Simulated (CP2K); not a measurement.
# C4H10N+ (SMILES C=[N+](C)CC), run twice

Wanted: energy and gradient of C4H10N+, PM3.

The results are computed with CP2K 2026.2.

6 further runs of the same task are left out: 2 that didn't finish, 4 set aside as unsound or not needed.

## 1. The structure to begin with

The species is C4H10N+ (15 atoms), meant as a singlet with charge +1. As SMILES, `C=[N+](C)CC`. Geometry: relaxed at GFN2-xTB. This is one conformer, not always the lowest.

Bond lengths: C1–N2 1.266 Å, N2–C3 1.435 Å, N2–C4 1.451 Å, C4–C5 1.529 Å, C1–H6 1.081 Å, C1–H7 1.081 Å, C3–H8 1.092 Å, C3–H9 1.088 Å, C3–H10 1.090 Å, C4–H11 1.091 Å, C4–H12 1.091 Å, C5–H13 1.087 Å, C5–H14 1.086 Å, C5–H15 1.086 Å. Some angles: C1–N2–C3 122.6°, C1–N2–C4 121.9°, C3–N2–C4 115.5°, N2–C4–C5 110.6°, N2–C1–H6 120.9°, N2–C1–H7 121.2°, N2–C3–H8 109.6°, N2–C3–H9 111.6°, N2–C3–H10 110.0°, N2–C4–H11 109.5°.

## 2. The input as first written

File molecule.inp:

```
&FORCE_EVAL
   METHOD QUICKSTEP
   &DFT
      CHARGE 1
      &QS
         METHOD PM3
         EPS_DEFAULT 1.0E-10
         &SE
            &COULOMB
               CUTOFF [angstrom] 50
               RC_RANGE [angstrom] 0
            &END COULOMB
            &EXCHANGE
               CUTOFF [angstrom] 50
               RC_RANGE [angstrom] 0
            &END EXCHANGE
         &END SE
      &END QS
      &POISSON
         PERIODIC NONE
         POISSON_SOLVER ANALYTIC
      &END POISSON
      &SCF
         SCF_GUESS ATOMIC
         EPS_SCF 1.0E-06
         MAX_SCF 34
         &OT
            MINIMIZER DIIS
            PRECONDITIONER FULL_SINGLE_INVERSE
         &END OT
         &OUTER_SCF
            EPS_SCF 1.0E-06
            MAX_SCF 2
         &END OUTER_SCF
      &END SCF
      &PRINT
         &MOMENTS
            PERIODIC F
            REFERENCE COM
            MAX_MOMENT 1
         &END MOMENTS
         &MO_CUBES
            NLUMO 5
            NHOMO -1
            WRITE_CUBE F
         &END MO_CUBES
         &HIRSHFELD OFF
         &END HIRSHFELD
      &END PRINT
   &END DFT
   &SUBSYS
      &CELL
         ABC 16.7 15.1 14.8
         PERIODIC NONE
      &END CELL
      &COORD
         C     -0.696591     2.375348     2.228781
         N     -0.886282     0.464759     0.800734
         C     -3.014529     0.068710    -0.832802
         C      1.084665    -1.436419     0.656264
         C      2.922518    -0.832235    -1.490257
         H      0.922753     2.612338     3.452605
         H     -2.143290     3.818116     2.264402
         H     -4.070867    -1.588409    -0.202560
         H     -4.271915     1.695103    -0.843082
         H     -2.368110    -0.304208    -2.753180
         H      2.116871    -1.492770     2.440789
         H      0.209911    -3.274253     0.324806
         H      3.812031     0.996509    -1.202244
         H      4.391667    -2.263816    -1.524933
         H      1.991148    -0.838774    -3.319342
      &END COORD
      &TOPOLOGY
         &CENTER_COORDINATES
         &END CENTER_COORDINATES
      &END TOPOLOGY
   &END SUBSYS
   &PRINT
      &FORCES ON
      &END FORCES
   &END PRINT
&END FORCE_EVAL

&GLOBAL
   PROJECT molecule
   RUN_TYPE ENERGY_FORCE
   PRINT_LEVEL MEDIUM
&END GLOBAL
```

The run is started by

```bash
$ OMP_NUM_THREADS=1 cp2k.psmp -i molecule.inp -o molecule.out
```

What it wrote:

```text
CP2K| version string:                                       CP2K version 2026.2
[...]
 GLOBAL| Method name                                                        CP2K
[...]
 GLOBAL| Run type                                                   ENERGY_FORCE
[...]
                             - Atoms:                                         15
[...]
                             - Spherical basis functions:                     30
[...]
 Number of electrons:                                                         30
[...]
     1 OT DIIS     0.80E-01    0.0     0.20230930       -22.7679824238 -2.28E+01
[...]
    26 OT DIIS     0.80E-01    0.0     0.00000098       -26.2648002185 -4.37E-10
  *** SCF run converged in    26 steps ***
  Core-core repulsion energy [eV]:                           1484.73301667887495
  Core Hamiltonian energy [eV]:                             -1041.50111006750376
  Two-electron integral energy [eV]:                        -2315.86693454587430
  Electronic energy [eV]:                                   -2199.43457734044114
  Total energy [eV]:                                         -714.70156066156608
  Atomic reference energy [eV]:                               790.40232543689172
  Heat of formation [kcal/mol]:                              1745.70124532431555
[...]
 SE_DIPOLE| Moment [Debye]         -5.50799204       3.16583974       5.85572883
 SE_DIPOLE| Derivative [a.u.]       0.00000000       0.00000000       0.00000000
 *** WARNING in qs_scf_post_se.F:140 :: Printing of MO cube files not ***
 *** implemented for Semi-Empirical method.                           ***
 ENERGY| Total FORCE_EVAL ( QS ) energy [hartree]            -26.264800218959451
 FORCES| Atomic forces [hartree/bohr]
 FORCES|   Atom     x               y               z               |f|
 FORCES|      1  2.98201450E-03  4.03262457E-02  3.02477621E-02   5.04977784E-02
 FORCES|      2 -1.75155399E-02  8.61268179E-03 -7.90092522E-03   2.10569952E-02
 FORCES|      3 -5.15026744E-02 -1.02179120E-02 -3.71691012E-02   6.43309667E-02
 FORCES|      4  2.03432733E-02 -6.82390221E-02  4.28965127E-02   8.31295597E-02
 FORCES|      5  5.57604124E-02  1.80371474E-02 -6.35927770E-02   8.64789197E-02
 FORCES|      6 -7.30321371E-02 -6.32186789E-03 -5.23323995E-02   9.00685244E-02
 FORCES|      7  6.61170284E-02 -6.08951184E-02  1.82823831E-03   8.99056135E-02
 FORCES|      8  4.74679967E-02  6.91691042E-02 -2.28735248E-02   8.69527103E-02
 FORCES|      9  5.66180802E-02 -6.73123478E-02  3.10914872E-03   8.80126467E-02
 FORCES|     10 -2.26889673E-02  1.66205526E-02  8.26792888E-02   8.73321064E-02
 FORCES|     11 -4.61161175E-02  2.82275722E-03 -7.33254294E-02   8.66676575E-02
 FORCES|     12  3.37591522E-02  7.76648801E-02  1.59419243E-02   8.61722630E-02
 FORCES|     13 -4.11365754E-02 -7.62494882E-02 -6.87138232E-03   8.69104032E-02
[...]
```

Run time: 0.99 s. Hardware: 1 thread of Arm Neoverse V1, shared host.

## 3. What went wrong

The program ended normally, but the settings are unsound, so its numbers aren't properties of the molecule.

The fault: numbers in bohr are read as ångström, which stretches the molecule by 1.89. As the program read them, the closest atoms are 2.04 Å apart, against 1.08 Å in the sound input.

## 4. Try two

File job.inp:

```
&GLOBAL
   PROJECT_NAME job
   RUN_TYPE ENERGY_FORCE
   PRINT_LEVEL MEDIUM
&END GLOBAL

&FORCE_EVAL
   METHOD QS
   &DFT
      CHARGE 1
      &QS
         METHOD PM3
         EPS_DEFAULT 1.0E-10
         &SE
            &COULOMB
               CUTOFF [angstrom] 50
               RC_RANGE [angstrom] 0
            &END COULOMB
            &EXCHANGE
               CUTOFF [angstrom] 50
               RC_RANGE [angstrom] 0
            &END EXCHANGE
         &END SE
      &END QS
      &POISSON
         PERIODIC NONE
         POISSON_SOLVER ANALYTIC
      &END POISSON
      &SCF
         SCF_GUESS ATOMIC
         EPS_SCF 1.0E-06
         MAX_SCF 50
         &OT
            MINIMIZER DIIS
            PRECONDITIONER FULL_SINGLE_INVERSE
         &END OT
         &OUTER_SCF
            EPS_SCF 1.0E-06
            MAX_SCF 10
         &END OUTER_SCF
      &END SCF
      &PRINT
         &MOMENTS
            PERIODIC F
            REFERENCE COM
            MAX_MOMENT 1
         &END MOMENTS
         &MO_CUBES
            NLUMO 5
            NHOMO -1
            WRITE_CUBE F
         &END MO_CUBES
         &HIRSHFELD OFF
         &END HIRSHFELD
      &END PRINT
   &END DFT
   &SUBSYS
      &CELL
         ABC 12.6 11.8 11.6
         PERIODIC NONE
      &END CELL
      &COORD
         UNIT bohr
         C     -0.6965908     2.3753479     2.2287808
         N     -0.8862816     0.4647592     0.8007337
         C     -3.0145289     0.0687104    -0.8328023
         C      1.0846650    -1.4364186     0.6562641
         C      2.9225181    -0.8322354    -1.4902569
         H      0.9227533     2.6123385     3.4526052
         H     -2.1432896     3.8181160     2.2644021
         H     -4.0708669    -1.5884093    -0.2025597
         H     -4.2719149     1.6951032    -0.8430824
         H     -2.3681103    -0.3042081    -2.7531798
         H      2.1168712    -1.4927703     2.4407892
         H      0.2099108    -3.2742529     0.3248061
         H      3.8120311     0.9965093    -1.2022438
         H      4.3916668    -2.2638163    -1.5249334
         H      1.9911477    -0.8387738    -3.3193417
      &END COORD
      &TOPOLOGY
         &CENTER_COORDINATES
         &END CENTER_COORDINATES
      &END TOPOLOGY
   &END SUBSYS
   &PRINT
      &FORCES ON
      &END FORCES
   &END PRINT
&END FORCE_EVAL
```

The run is started by

```bash
$ OMP_NUM_THREADS=1 cp2k.psmp job.inp > job.out
```

What it wrote (excerpt; [...] marks lines left out):

```text
CP2K| version string:                                       CP2K version 2026.2
[...]
 GLOBAL| Method name                                                        CP2K
[...]
 GLOBAL| Run type                                                   ENERGY_FORCE
[...]
                             - Atoms:                                         15
[...]
                             - Spherical basis functions:                     30
[...]
 Number of electrons:                                                         30
[...]
     1 OT DIIS     0.80E-01    0.0     0.29296293       -21.3172434588 -2.13E+01
[...]
    12 OT DIIS     0.80E-01    0.0     0.00000087       -28.7718850133 -1.07E-10
  *** SCF run converged in    12 steps ***
  Core-core repulsion energy [eV]:                           2547.40928796085154
  Core Hamiltonian energy [eV]:                             -1155.28955682807828
  Two-electron integral energy [eV]:                        -4350.08507701152030
  Electronic energy [eV]:                                   -3330.33209533383842
  Total energy [eV]:                                         -782.92280737298688
  Atomic reference energy [eV]:                               790.40232543689172
  Heat of formation [kcal/mol]:                               172.48179773792955
[...]
 SE_DIPOLE| Moment [Debye]          1.48327283      -1.12018067      -1.35544421
 SE_DIPOLE| Derivative [a.u.]       0.00000000       0.00000000       0.00000000
 *** WARNING in qs_scf_post_se.F:140 :: Printing of MO cube files not ***
 *** implemented for Semi-Empirical method.                           ***
 ENERGY| Total FORCE_EVAL ( QS ) energy [hartree]            -28.771885013352694
[...]
```

Run time: 0.76 s. Hardware: 1 thread of Arm Neoverse V1, shared host.

## 5. Outcome

At PM3:

| quantity | value |
| --- | --- |
| total energy | -28.77189 Eh |
| heat of formation at this unrelaxed shape | 172.5 kcal/mol |
| largest force on an atom | 2.947 eV/Å |

**Reading.** The first attempt's energy was +68.221 eV off this one. The largest force is 2.95 eV/Å: the shape isn't a stationary point for this species at this level.
